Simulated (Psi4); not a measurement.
Noncovalent pair: HCl (SMILES Cl) (first 2 atoms) with HCl (SMILES Cl); geometry from B3LYP-D3(BJ)/def2-TZVP.
(charge 0, multiplicity 1):
```xyz
4

Cl     0.16152     0.47011     0.07032
H     -0.60972    -0.44580    -0.39279
Cl    -0.69198    -0.98477     3.41716
H     -0.27244    -0.33936     2.38424
```

Computed with SAPT0/jun-cc-pV(D+d)Z (Psi4 1.11).

Question: Which attractive term is largest, and how does the interaction split up?

Answer: electrostatics -2.93, exchange 4.17, induction -1.29, dispersion -1.12, total -1.18 kcal/mol; the largest attraction is electrostatics.
